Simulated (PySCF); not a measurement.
**Structure from NMR data**

The spectra below were simulated for a compound C5H8.

1H NMR (400 MHz, computed): δ 2.10 (m, 2H), 1.43 (m, 2H), 1.31 (m, 2H), 0.64 (m, 1H), 0.42 (m, 1H).

13C{1H} NMR (computed): δ 25.7 (CH2), 18.3 (CH2), 15.4 (CH).

[PySCF 2.14: shieldings: GIAO PBE0/pcSseg-2; structure optimised with PBE0-D3(BJ)/def2-TZVP; relativity neglected; no solvent model; one conformer; one averaged value for each set of equivalent atoms]

Chemical shifts δ = σref − σ; 1H (31.52 ppm), 13C (186.03 ppm) against TMS, all at this level.

Question: Which candidate is it?
A. C1C[C@H]2C[C@@H]12
B. C=C1CCC1
C. C=CC(=C)C
D. C=C=C(C)C

Answer: A. 

- Rings plus π bonds: 2 (2 rings in the answer).
- 3 carbon signals for 5 carbons: some carbons are equivalent by symmetry or fast rotation.
- Carbon types of the structure: 2 × CH, 3 × CH2, which accounts for all hydrogens.
- δC 25.7: sp3 CH2 in a ring; aliphatic region, no heteroatom directly attached.
- δC 18.3, 15.4: three-membered-ring carbon; carbons of three-membered rings are unusually shielded.
- δH 2.10, 1.31: hydrogen on an sp3 CH2 in a ring.
- δH 1.43, 0.64, 0.42: hydrogen on a three-membered-ring carbon; cyclopropane-type protons are shielded by the ring.

The others: C=CC(=C)C would give 5 carbon signals, not 3; C=C=C(C)C would give 4 carbon signals, not 3; C=C1CCC1 would give 4 carbon signals, not 3.

Shifts are as computed. Against solution values, carbons near 30 ppm lie about +3 ppm off and those near 130 ppm about +9 ppm. Of 1309 compounds with measured shifts, 239 miss one by over three times the rms of a fit or turn the order of signals round; such compounds aren't used in these exercises. Multiplicities follow the n + 1 count of equivalent neighbours, as no J values were calculated; m marks all less simple cases, F and P coupling included.

Timing: 4 timed runs behind this (PBE0/pcSseg-2 NMR shielding; inputs of 13 atoms) took 27 to 51 s of wall time each, on 2 threads of various AMD EPYC and Intel Xeon processors. The hosts were shared with other jobs, which can slow a run.
